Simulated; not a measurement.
The input, for the program:

```yaml
crystal:
  periodic: [false, false, false]
  atoms:
    - {symbol: Mo, position_ang: [0.000000, 0.000000, 0.000000]}
    - {symbol: Cl, position_ang: [0.000000, 0.000000, 2.637200]}
basis:
  gaussian: {orbitals: def2-mTZVP}
total_charge: 1
magnetization: {spin_polarized: true, initial_magnetization: 6}
correlation: {method: bccd_t, electrons: outside_noble_gas}
```

```sh
$ dft run in.yaml --threads 1 --pin off --events-out ev --progress --plain --max-ram 2393MiB
```

Question: Roughly how long does this take on 1 thread of Arm Neoverse V1, shared host, and how much host memory?

Answer: 7.5 s wall and 0.18 GiB.

```
565 factors; integrals over basis functions are off by at most 3.9e-4 eV
mean field evaluation 1: about -14333.3467 eV, gradient 1.3e1 eV
mean field evaluation 2: about -14333.3549 eV, gradient 1.3e1 eV
mean field evaluation 4: about -14334.8293 eV, gradient 2.7e0 eV
mean field evaluation 8: about -14335.3202 eV, gradient 2.8e-1 eV
mean field evaluation 16: about -14333.4034 eV, gradient 4.8e0 eV
mean field evaluation 32: about -14335.3272 eV, gradient 3.1e-3 eV
mean field evaluation 64: about -14334.8115 eV, gradient 2.8e0 eV
mean field evaluation 96: about -14333.3100 eV, gradient 5.5e0 eV
mean field evaluation 128: about -14333.4068 eV, gradient 5.6e-4 eV
mean field evaluation 160: about -14333.3770 eV, gradient 1.1e0 eV
mean field evaluation 192: about -14333.2698 eV, gradient 1.7e-2 eV
mean field evaluation 224: about -14333.2699 eV, gradient 2.8e-2 eV
mean field evaluation 256: about -14332.7078 eV, gradient 3.8e-3 eV
mean field evaluation 288: about -14332.5208 eV, gradient 5.6e-3 eV
mean field evaluation 320: about -14335.3202 eV, gradient 2.8e-1 eV
mean field -14335.32716497 eV, -526.8135564791 hartree, gradient 4.7e-6 eV, S^2 12.010739; 16 other end points of the search recorded, 0 dependent functions left out
determinant -14335.32716497 eV, -526.8135564791 hartree, with singles and doubles -14339.54562003 eV, -526.9685818431 hartree
determinant -14334.64585250 eV, -526.7885187075 hartree, with singles and doubles -14338.84761925 eV, -526.9429307876 hartree
determinant -14333.58036113 eV, -526.7493626218 hartree, with singles and doubles -14337.74644218 eV, -526.9024632767 hartree
determinant -14333.40678853 eV, -526.7429839463 hartree, with singles and doubles -14337.54412611 eV, -526.8950282982 hartree
determinant -14333.34024685 eV, -526.7405385849 hartree, with singles and doubles -14337.47742725 eV, -526.8925771604 hartree
determinant -14333.27153853 eV, -526.7380136005 hartree, with singles and doubles -14337.40461161 eV, -526.8899012348 hartree
determinant -14333.26976476 eV, -526.7379484156 hartree, with singles and doubles -14337.40321414 eV, -526.8898498788 hartree
determinant -14332.70778383 eV, -526.7172959977 hartree, with singles and doubles -14336.86639314 eV, -526.8701220709 hartree
determinant -14332.52080031 eV, -526.7104244798 hartree, with singles and doubles -14336.64731661 eV, -526.8620711570 hartree
determinant -14332.51973344 eV, -526.7103852731 hartree, with singles and doubles -14336.65971972 eV, -526.8625269628 hartree
9 core orbitals not correlated: weight in the atoms' cores, before any rotation towards them, 0.999 or more for the frozen orbitals, at most 0.000 for the correlated occupied ones
reference -14335.32716497 eV, -526.8135564791 hartree; 9, 3 occupied and 37, 43 virtual orbitals, 565 factors
second order -3.67307228 eV of doubles, -0.00000000 eV of singles
cycle   1  -4.22587890 eV  change   -1.5e-1 eV  update   1.8e-2
cycle   2  -4.23560182 eV  change   -9.7e-3 eV  update   5.4e-3
cycle   3  -4.23735296 eV  change   -1.8e-3 eV  update   2.1e-3
cycle   4  -4.23775008 eV  change   -4.0e-4 eV  update   1.0e-3
cycle   5  -4.23772596 eV  change    2.4e-5 eV  update   6.4e-4
cycle   6  -4.23774645 eV  change   -2.0e-5 eV  update   4.2e-4
cycle   7  -4.23777389 eV  change   -2.7e-5 eV  update   2.2e-4
cycle   8  -4.23776158 eV  change    1.2e-5 eV  update   7.6e-5
cycle   9  -4.23774735 eV  change    1.4e-5 eV  update   3.1e-5
cycle  10  -4.23774341 eV  change    3.9e-6 eV  update   1.2e-5
perturbative correction -0.06586417 eV, -0.0024204637 hartree
Total energy: -14339.63077256 eV, -526.9717111408 hartree
```
